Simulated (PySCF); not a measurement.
# C4H7F: NMR shifts, electronic excitations and K edges in gas and solvents, part 2 of 2

PySCF 2.14.0. Atoms count from 0. Earlier steps stand in the parts before.

## Step 6: Excited states and response: CAM-B3LYP/def2-SVPD in chloroform

What the job is given:

```
{"job": {"kind": "uv", "xc": "CAM-B3LYP", "basis": "def2-SVPD", "solvent": "chloroform", "nstates": 6, "ntriplets": 0}, "charge": 0, "multiplicity": 1}
F      2.247553     0.842513    -0.020315
C      1.479509    -0.281292     0.169546
C      0.227916    -0.218731    -0.645012
C     -1.017892    -0.877738    -0.128009
C     -0.921753     0.616719    -0.167875
H      1.230323    -0.356006     1.243525
H      2.086418    -1.162185    -0.104098
H      0.393644    -0.254571    -1.727016
H     -0.969456    -1.370985     0.847574
H     -1.669072    -1.380969    -0.846558
H     -0.800757     1.152860     0.777803
H     -1.507340     1.156102    -0.916392
```

With the program's defaults for keys left out, this is: TDDFT CAM-B3LYP/def2-SVPD, vertical, IEF-PCM chloroform (non-equilibrium linear response), core orbitals frozen in the response.

Output:

```text
coarse grid: 9776 points
cycle   1  E = -256.0751759902  dE =  6.615e-01  |g| = 4.470e-01  |ddm| = 4.702e+00
cycle   2  E = -256.0708843197  dE =  4.292e-03  |g| = 5.254e-01  |ddm| = 9.336e-01
cycle   3  E = -256.1141986444  dE = -4.331e-02  |g| = 4.076e-02  |ddm| = 4.210e-01
cycle   4  E = -256.1144455073  dE = -2.469e-04  |g| = 2.020e-02  |ddm| = 6.285e-02
cycle   5  E = -256.1145370753  dE = -9.157e-05  |g| = 3.884e-03  |ddm| = 3.025e-02
cycle   6  E = -256.1145408266  dE = -3.751e-06  |g| = 2.935e-04  |ddm| = 6.417e-03
final grid: 94040 points
cycle   7  E = -256.1597129384  dE = -2.818e-05  |g| = 4.153e-03  |ddm| = 7.661e-02
cycle   8  E = -256.1597123937  dE =  5.448e-07  |g| = 4.807e-03  |ddm| = 1.136e-02
cycle   9  E = -256.1597165615  dE = -4.168e-06  |g| = 3.893e-04  |ddm| = 4.213e-03
cycle  10  E = -256.1597165873  dE = -2.577e-08  |g| = 1.581e-04  |ddm| = 6.684e-04
cycle  11  E = -256.1597165930  dE = -5.738e-09  |g| = 2.138e-05  |ddm| = 2.910e-04
cycle  12  E = -256.1597165931  dE = -1.186e-10  |g| = 7.501e-06  |ddm| = 5.595e-05
converged SCF energy = -256.1597165931

Static polarisability (au): isotropic 57.985, principal 53.680 58.188 62.086

Singlet excitations
state   eV       nm        f      main configurations
  1   8.3639    148.2   0.01352   H->L 0.81
  2   8.5417    145.2   0.00069   H-1->L 0.70, H-1->L+1 0.13
  3   8.6859    142.7   0.03997   H->L+2 0.42, H->L+1 0.42
  4   8.7453    141.8   0.03666   H->L+1 0.49, H->L+2 0.40
  5   8.9083    139.2   0.03515   H-1->L+2 0.69, H-1->L+1 0.23
  6   8.9567    138.4   0.03554   H->L+3 0.58, H-1->L+1 0.18
```

Wall time 14 s (1 thread of Arm Neoverse V2, shared host); peak memory 0.8 GiB.

This run: HOMO -9.77 eV, LUMO 1.68 eV; lowest singlet 8.36 eV.

## Step 7: Ultraviolet spectrum: CAM-B3LYP/def2-SVPD in water

Settings changed since step 6:

```diff
@@ -1,2 +1,2 @@
-{"job": {"kind": "uv", "xc": "CAM-B3LYP", "basis": "def2-SVPD", "solvent": "chloroform", "nstates": 6, "ntriplets": 0}, "charge": 0, "multiplicity": 1}
+{"job": {"kind": "uv", "xc": "CAM-B3LYP", "basis": "def2-SVPD", "solvent": "water", "nstates": 6, "ntriplets": 0}, "charge": 0, "multiplicity": 1}
 F      2.247553     0.842513    -0.020315
```

Method: TDDFT CAM-B3LYP/def2-SVPD, vertical, IEF-PCM water (non-equilibrium linear response), core orbitals frozen in the response.

Output:

```text
coarse grid: 9776 points
cycle   1  E = -256.0775386179  dE =  6.592e-01  |g| = 4.442e-01  |ddm| = 4.698e+00
cycle   2  E = -256.0738160732  dE =  3.723e-03  |g| = 5.182e-01  |ddm| = 9.212e-01
cycle   3  E = -256.1158762809  dE = -4.206e-02  |g| = 4.030e-02  |ddm| = 4.162e-01
cycle   4  E = -256.1161185227  dE = -2.422e-04  |g| = 1.996e-02  |ddm| = 6.248e-02
cycle   5  E = -256.1162075525  dE = -8.903e-05  |g| = 3.769e-03  |ddm| = 2.952e-02
cycle   6  E = -256.1162110905  dE = -3.538e-06  |g| = 2.891e-04  |ddm| = 6.161e-03
final grid: 94040 points
cycle   7  E = -256.1613784542  dE = -2.822e-05  |g| = 4.172e-03  |ddm| = 7.549e-02
cycle   8  E = -256.1613779520  dE =  5.022e-07  |g| = 4.807e-03  |ddm| = 1.142e-02
cycle   9  E = -256.1613821061  dE = -4.154e-06  |g| = 3.897e-04  |ddm| = 4.215e-03
cycle  10  E = -256.1613821322  dE = -2.606e-08  |g| = 1.563e-04  |ddm| = 6.676e-04
cycle  11  E = -256.1613821379  dE = -5.670e-09  |g| = 2.110e-05  |ddm| = 2.974e-04
cycle  12  E = -256.1613821380  dE = -1.163e-10  |g| = 7.570e-06  |ddm| = 5.664e-05
converged SCF energy = -256.1613821380

Static polarisability (au): isotropic 63.088, principal 59.188 63.640 66.437

Singlet excitations
state   eV       nm        f      main configurations
  1   8.3822    147.9   0.01439   H->L 0.79, H->L+3 0.12
  2   8.5743    144.6   0.00036   H-1->L 0.57, H-1->L+1 0.25, H-1->L+3 0.10
  3   8.6671    143.1   0.04725   H->L+1 0.65, H->L+2 0.11, H->L 0.09
  4   8.7700    141.4   0.02060   H->L+2 0.33, H->L+3 0.32, H->L+1 0.23
  5   8.9154    139.1   0.06557   H-1->L+1 0.58, H-1->L+3 0.18
  6   8.9634    138.3   0.02431   H-1->L+2 0.23, H->L+2 0.21, H->L+3 0.20
```

Wall time 14 s (1 thread of Arm Neoverse V2, shared host); peak memory 0.75 GiB.

Key values: HOMO -9.73 eV, LUMO 1.71 eV; lowest singlet 8.38 eV.

## Step 8: K-edge absorption: BHandHLYP/aug-pcX-1+pcseg-1

Settings changed since step 7:

```diff
@@ -1,2 +1,2 @@
-{"job": {"kind": "uv", "xc": "CAM-B3LYP", "basis": "def2-SVPD", "solvent": "water", "nstates": 6, "ntriplets": 0}, "charge": 0, "multiplicity": 1}
+{"job": {"kind": "xas", "xc": "BHandHLYP", "basis": {"default": "aug-pcX-1", "H": "pcseg-1"}}, "charge": 0, "multiplicity": 1}
 F      2.247553     0.842513    -0.020315
```

Method: core-valence-separated TDA BHandHLYP/aug-pcX-1 H:pcseg-1, K edges, non-relativistic, gas phase.

Output:

```text
coarse grid: 9776 points
cycle   1  E = -256.1996009288  dE =  6.909e-01  |g| = 4.718e-01  |ddm| = 3.532e+00
cycle   2  E = -256.2064569877  dE = -6.856e-03  |g| = 5.021e-01  |ddm| = 7.507e-01
cycle   3  E = -256.2426381078  dE = -3.618e-02  |g| = 4.344e-02  |ddm| = 3.276e-01
cycle   4  E = -256.2429089462  dE = -2.708e-04  |g| = 1.906e-02  |ddm| = 6.988e-02
cycle   5  E = -256.2429863248  dE = -7.738e-05  |g| = 4.623e-03  |ddm| = 2.587e-02
cycle   6  E = -256.2429911690  dE = -4.844e-06  |g| = 4.220e-04  |ddm| = 6.183e-03
final grid: 94040 points
cycle   7  E = -256.2724728965  dE = -6.781e-05  |g| = 3.475e-03  |ddm| = 4.391e-02
cycle   8  E = -256.2724730715  dE = -1.750e-07  |g| = 3.255e-03  |ddm| = 7.745e-03
cycle   9  E = -256.2724750549  dE = -1.983e-06  |g| = 3.912e-04  |ddm| = 2.992e-03
cycle  10  E = -256.2724750711  dE = -1.619e-08  |g| = 1.941e-04  |ddm| = 4.422e-04
cycle  11  E = -256.2724750778  dE = -6.673e-09  |g| = 1.859e-05  |ddm| = 1.934e-04
cycle  12  E = -256.2724750778  dE = -8.481e-11  |g| = 8.355e-06  |ddm| = 3.524e-05
converged SCF energy = -256.2724750778

C K edge
   eV          f      from atoms
  285.885   0.00944   C3
  285.899   0.00987   C4
  285.942   0.01763   C2
  286.105   0.00128   C4 C3
  286.118   0.04332   C3 C4
  286.608   0.01912   C4
  286.700   0.02388   C3
  286.729   0.02242   C2
  286.902   0.01106   C4 C2
  286.908   0.01587   C2 C4
  286.981   0.02212   C3
  287.031   0.05599   C1
  287.071   0.00275   C2
  287.073   0.00569   C4
  287.233   0.01107   C3
  287.283   0.02054   C2
  287.765   0.00390   C3 C4
  287.770   0.00527   C4 C3
  287.839   0.00312   C2
  287.853   0.01698   C1

F K edge
   eV          f      from atoms
  685.391   0.02465   F0
  686.411   0.00863   F0
  686.921   0.00078   F0
  687.135   0.00323   F0
  687.471   0.00681   F0
  687.832   0.00224   F0
  688.097   0.00261   F0
  688.208   0.00174   F0
```

Wall time 10 s (1 thread of Arm Neoverse V2, shared host); peak memory 0.74 GiB.

## Step 9: Side by side: NMR shifts

Shifts (ppm) of some atoms, chosen among heavy atoms and hydrogens apart, means over like atoms, with basis size and wall time:

| run | C1 | C2 | C3 | H5 | H7 | H8 | F0 | functions | time |
| --- | --- | --- | --- | --- | --- | --- | --- | --- | --- |
| PBE0/pcSseg-1 in chloroform | 90.6 | 13.1 | 4.4 | 4.22 | 1.13 | 0.28 | -235.2 | 120 | 7.2 s |
| PBE0/pcSseg-1 in water | 91.1 | 13.3 | 4.4 | 4.28 | 1.16 | 0.32 | -236.8 | 120 | 6.3 s |

The continuum's effect on the ground state:

| solvent | ε | polarisation energy (Eh) | μ (D) |
| --- | --- | --- | --- |
| chloroform | 4.71 | -0.0041 | 2.15 |
| water | 78.36 | -0.0060 | 2.27 |

## Step 10: Comparing the runs: electronic excitations

Excitations and ground-state properties, with basis size and wall time:

| run | lowest singlet (eV) | brightest (eV) | f | gap (eV) | α (Å³) | μ (D) | functions | time |
| --- | --- | --- | --- | --- | --- | --- | --- | --- |
| CAM-B3LYP/def2-SVPD | 8.32 | 8.82 | 0.031 | 11.43 | 7.10 | 2.00 | 159 | 18 s |
| CAM-B3LYP/def2-SVPD in chloroform | 8.36 | 8.69 | 0.040 | 11.45 | 8.59 | 2.34 | 159 | 14 s |
| CAM-B3LYP/def2-SVPD in water | 8.38 | 8.92 | 0.066 | 11.44 | 9.35 | 2.50 | 159 | 14 s |

The continuum's effect on the ground state:

| solvent | ε | polarisation energy (Eh) | μ (D) |
| --- | --- | --- | --- |
| chloroform | 4.71 | -0.0044 | 2.34 |
| water | 78.36 | -0.0065 | 2.50 |

## Step 11: Outcome

What follows sums up all 2 parts.

| quantity | value |
| --- | --- |
| point group | C1 |
| rotational constants (main isotopes) | 12.82, 3.20, 2.88 GHz |
| ¹³C shifts against TMS (PBE0/pcSseg-1, chloroform, means over atoms taken as alike) | 90.6, 13.1, 4.4 ppm |
| ¹H shifts against TMS (PBE0/pcSseg-1, chloroform, means over atoms taken as alike) | 4.22, 1.13, 0.60, 0.28 ppm |
| ¹⁹F shifts against CFCl3 (PBE0/pcSseg-1, chloroform) | -235.2 ppm |
| lowest singlet (CAM-B3LYP/def2-SVPD) | 8.32 eV (149 nm), f = 0.010 |
| brightest single state of those computed | state 4, 8.82 eV, f = 0.031 |
| surface potential, least and greatest | -1.19 V and 0.89 V |
| C K edge | first line 285.88 eV, strongest 287.03 eV (f = 0.056) |
| F K edge | first line 685.39 eV, strongest 685.39 eV (f = 0.025) |
| range of the shift of F0 | -236.8 to -235.2 ppm |
| range of the lowest singlet | 8.32 to 8.38 eV |

In words: The optimisation took 7 steps and gained 0.108 eV; among the close pairs (by a distance rule), C2–C3 changed most, from 1.454 to 1.501 Å. H5, H6 (mean) (hydrogen on an sp3 CH2 bonded to F) lies farthest downfield among hydrogen, at 4.22 ppm; its carbon carries F, an electronegative neighbour. The first singlet state (HOMO→LUMO 0.83, HOMO→LUMO+2 0.11) lies at 8.32 eV and is weak; of the 6 states computed, the strongest absorption comes from state 4 at 8.82 eV. At the C edge the strongest single line lifts a 1s electron of C1 into several orbitals, led by LUMO+3 (weight 0.36), 1.1 eV above the first line. At the F edge the strongest single line lifts a 1s electron of F0 into several orbitals, led by LUMO+5 (weight 0.18), and it is the first line. Absolute edge energies from this method are off by several eV; spacings are better. In ppm, F0 moves most: its shift spreads over 1.6 ppm, from -236.8 (PBE0/pcSseg-1 in water) to -235.2 (PBE0/pcSseg-1 in chloroform). The continuum holds electrostatics alone: no hydrogen bonds to the solvent, and the gas-phase geometry is kept. The lowest singlet runs from 8.32 eV (CAM-B3LYP/def2-SVPD) to 8.38 eV (CAM-B3LYP/def2-SVPD in water), while the orbital gap spans 11.43 to 11.45 eV. The lowest state need not be the same one in every run.
